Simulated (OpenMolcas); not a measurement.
# triplet BH3S: a chain of runs

We compute the energy (ROHF/STO-3G), then the energy (FCI/STO-3G) of triplet BH3S. 

The results are computed with OpenMolcas 26.06.

## (1) The structure to begin with

The species is BH3S (5 atoms), meant as a triplet with charge 0. SMILES of the parent species: `BS`. Geometry: relaxed at PBE0-D4/def2-TZVP. That shape belongs to the parent species and isn't relaxed for this state.

Bond lengths: B1–S2 1.765 Å, B1–H3 1.192 Å, B1–H4 1.190 Å, S2–H5 1.344 Å. Angles: B1–S2–H5 99.2°, S2–B1–H3 115.8°, S2–B1–H4 121.4°, H3–B1–H4 122.7°.

## (2) A single-point energy at ROHF/STO-3G (run 1)

The input, step1.inp:

```
&GATEWAY
BasLib=$CurrDir
Coord
5
angstrom
B       -0.392100      -0.421000       0.088100
S        0.161700       1.236900      -0.154300
H       -1.562900      -0.556400       0.264200
H        0.367100      -1.337600       0.074200
H        1.476100       1.004400      -0.313600
Basis=STO-3G
Group=NoSym
&SEWARD
&SCF
UHF
Spin=3
PrOrbitals=1 1
&RASSCF
FileOrb=$Project.UnaOrb
Spin=3
Nactel=2 0 0
Inactive=11
Ras2=2
OutOrbitals=Canonical
OrbListing=Nothing
```

The basis set STO-3G is read from a file made from the Basis Set Exchange's data (not shown).

The run is started by

```sh
$ export MOLCAS_MEM=1860
$ pymolcas step1.inp > step1.log
```

Log:

```text
--- Start Module: gateway ---
[...]
--- Stop Module: gateway /rc=_RC_ALL_IS_WELL_ ---
[...]
      Basis functions           17
[...]
--- Start Module: scf ---
[...]
       Convergence after  15 Iterations
[...]
::    Total SCF energy                               -419.1138792594
[...]
      Total spin, S                                     1.0057911592
[...]
--- Stop Module: scf /rc=_RC_ALL_IS_WELL_ ---
--- Start Module: rasscf ---
[...]
      Number of active orbitals                  2
[...]
      Spin quantum number                      1.0
[...]
      Active orbitals                            2
[...]
      Number of CSFs                             1
[...]
      Number of root(s) required                 1
[...]
      Convergence after  5 iterations
[...]
      printout of CI-coefficients larger than  0.05 for root  1
      energy=    -419.109145
      conf/sym  11     Coeff  Weight
             1  uu   1.00000 1.00000
      Natural orbitals and occupation numbers for root  1
      sym 1:   1.000000   1.000000
      ************************************************************************************************************************
      *                                                    Final results                                                     *
[...]
::    RASSCF root number  1 Total energy:   -419.10914451
[...]
      Total electronic charge=   24.000000
      Total            charge=   -0.000000
[...]
      Dipole Moment (debye):
      Origin of the operator (angstrom)=    0.0247    0.7394   -0.0856
                   X=  2.7369E+00               Y=  4.3572E+00               Z= -8.1500E-01           Total=  5.2096E+00
      Quadrupole Moment (debye*angstrom):
[...]
--- Stop Module: rasscf /rc=_RC_ALL_IS_WELL_ ---
[...]
```

It took 2.4 s on 1 thread of Arm Neoverse V1, shared host; peak memory 0.37 GiB.

## (3) The energy at FCI/STO-3G (run 2)

The input, step2.inp:

```
&GATEWAY
BasLib
$CurrDir
Coord
5
angstrom
B       -0.392100      -0.421000       0.088100
S        0.161700       1.236900      -0.154300
H       -1.562900      -0.556400       0.264200
H        0.367100      -1.337600       0.074200
H        1.476100       1.004400      -0.313600
Basis
STO-3G
Group
NoSym
&SEWARD
&RASSCF
FileOrb
$CurrDir/step1.RasOrb
Spin
3
Nactel
12 0 0
Inactive
6
Ras2
11
CIRoot
3 3 1
OrbListing
Nothing
OrbAppear
Compact
CIOnly
```

The basis set STO-3G is read from a file made from the Basis Set Exchange's data (not shown).

The run is started by

```sh
$ export MOLCAS_MEM=1860
$ pymolcas step2.inp > step2.log
```

Log:

```text
--- Start Module: gateway ---
[...]
--- Stop Module: gateway /rc=_RC_ALL_IS_WELL_ ---
--- Start Module: seward ---
[...]
      Basis functions           17
--- Stop Module: seward /rc=_RC_ALL_IS_WELL_ ---
--- Start Module: rasscf ---
[...]
      Number of active orbitals                 11
[...]
      Spin quantum number                      1.0
[...]
      Active orbitals                           11
[...]
      Number of CSFs                         98010
[...]
      Number of root(s) required                 3
[...]
      printout of CI-coefficients larger than  0.05 for root  1
      energy=    -419.186000
      conf/sym  11111111111     Coeff  Weight
             1  22222uu0000  -0.97014 0.94117
           912  22220uu0002   0.05285 0.00279
           959  222uduu00ud  -0.05050 0.00255
          1367  2ud22uu2000  -0.06327 0.00400
          1467  20222uu2000   0.06143 0.00377
[...]
      Natural orbitals and occupation numbers for root  1
      sym 1:   1.996984   1.965134   1.973962   1.985660   1.976707   1.005829   0.994476   0.037048   0.013660   0.030666
               0.019875
      Natural orbitals and occupation numbers for root  2
      sym 1:   1.992938   1.974017   1.966137   1.006681   1.964371   1.994316   1.003110   0.036002   0.011869   0.030154
               0.020407
      Natural orbitals and occupation numbers for root  3
      sym 1:   1.996352   1.963726   1.972357   1.962578   1.009491   1.989233   1.005423   0.035542   0.031329   0.022779
               0.011190
[...]
::    RASSCF root number  1 Total energy:   -419.18600014
::    RASSCF root number  2 Total energy:   -419.13249198
::    RASSCF root number  3 Total energy:   -419.08867880
[...]
      Total electronic charge=   24.000000
      Total            charge=   -0.000000
[...]
      Dipole Moment (debye):
      Origin of the operator (angstrom)=    0.0247    0.7394   -0.0856
                   X= -3.8003E-01               Y= -5.5529E-01               Z=  1.0823E-01           Total=  6.8153E-01
      Quadrupole Moment (debye*angstrom):
[...]
--- Stop Module: rasscf /rc=_RC_ALL_IS_WELL_ ---
[...]
```

Wall time 14 s (1 thread of Arm Neoverse V1, shared host); peak memory 0.37 GiB.

The roots found:

| excited state | energy (eV) |
| --- | --- |
| 1 | 1.456 |
| 2 | 2.648 |

## (4) Results

| quantity | value |
| --- | --- |
| run 1, ROHF/STO-3G: total energy | -419.10914 Eh |
| run 1, ROHF/STO-3G: dipole moment | 5.21 D |
| run 2, FCI/STO-3G: total energy | -419.18600 Eh |
| run 2, FCI/STO-3G: lowest excitation energy within this active space | 1.46 eV |

What this shows: Mulliken charges (run 1, ROHF/STO-3G) run from -0.24 on B1 to +0.44 on S2; they depend strongly on the basis. Excitation energies in a minimal basis are rough.
